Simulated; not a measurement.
in.yaml

```yaml
crystal:
  periodic: [false, false, false]
  atoms:
    - {symbol: Al, position_ang: [0.000000, 0.000000, 0.527635]}
    - {symbol: C, position_ang: [0.000000, 0.000000, -1.397228]}
    - {symbol: H, position_ang: [0.000000, 1.398998, 1.262610]}
    - {symbol: H, position_ang: [0.000000, -1.398998, 1.262610]}
basis:
  gaussian: {orbitals: def2-SVP}
magnetization: {spin_polarized: false, initial_magnetization: 3}
hamiltonian: {pseudopotentials: {relativity: scalar}}
correlation: {method: CCSDT(Q), electrons: outside_noble_gas}
scf: {lower_state_search: full}
```

```sh
$ dft run in.yaml --threads 1 --pin off --events-out ev --progress --plain --max-ram 2393MiB
```

Q: How does this run end?

A: Refused. The input was made wrong on purpose (a method name that the input doesn't accept), so the run isn't a sound calculation of what was asked.
```
Error: YAML parse error: error: line 12 column 23: unknown variant `CCSDT(Q)`, expected one of mp2, rpa, ccsd, ccsd_t, bccd, bccd_t, ccsdt, ccsdt_q, ccsdt_q_b, ccsdtq, fci, sc_nevpt2, fic_nevpt4_sd, fic_mrcisd_q, fic_mrcisd_q_relaxed
  --> <input>:12:23
   |
10 | magnetization: {spin_polarized: false, initial_magnetization: 3}
11 | hamiltonian: {pseudopotentials: {relativity: scalar}}
12 | correlation: {method: CCSDT(Q), electrons: outside_noble_gas}
   |                       ^ unknown variant `CCSDT(Q)`, expected one of mp2, rpa, ccsd, ccsd_t, bccd, bccd_t, ccsdt, ccsdt_q, ccsdt_q_b, ccsdtq, fci, sc_nevpt2, fic_nevpt4_sd, fic_mrcisd_q, fic_mrcisd_q_relaxed
13 | scf: {lower_state_search: full}
   |
```

Cost: the CCSD(T)/def2-SVP run behind this (4 atoms in its input) lasted 0.03 s of wall time on one thread of Intel Xeon Platinum 8488C. The host was shared, and the program was a development build.
